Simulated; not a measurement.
C5⁺, relaxed as a doublet with UKS PBE-D4/def2-SVP, starting from the PBE-D4/def2-SVP geometry of the neutral singlet. Force threshold 0.02 eV/Å.

The gap within one spin of the relaxed charge 1 doublet nearly closes, so an electron or hole may be smeared out by delocalisation error. The structure comes from a short search, and lower isomers may exist.

Start:

```xyz
5

C    -0.0003   -0.0003   -0.0008
C    -1.8196   -1.3168    1.3188
C     1.8195    1.3181   -1.3177
C     0.9081    0.6550   -0.6570
C    -0.9077   -0.6560    0.6566
```

```json
{"step": "1", "energy (eV)": "-5154.6265", "largest force component (eV/Å)": "1.362", "SCF passes": "94"}
{"step": "2", "energy (eV)": "-5154.6568", "largest force component (eV/Å)": "0.239", "SCF passes": "75"}
{"step": "3", "energy (eV)": "-5154.6577", "largest force component (eV/Å)": "0.011", "SCF passes": "76"}
```

Force components are those of the run's own axes.

End:

```
atom    x (Å)    y (Å)    z (Å)
  C1  -0.0002  -0.0003  -0.0006
  C2  -1.8071  -1.3074   1.3095
  C3   1.8068   1.3089  -1.3085
  C4   0.9102   0.6566  -0.6586
  C5  -0.9096  -0.6578   0.6582
```

By distances, no bond broke or formed. The bond that changes most is C3–C4, from 1.31 to 1.29 Å (atoms count from 1).

No frequencies were taken in this run, so the end may be a saddle point.

Hardware: 4 threads of Arm Neoverse V2 on a shared host. Wall time 4.8 s.
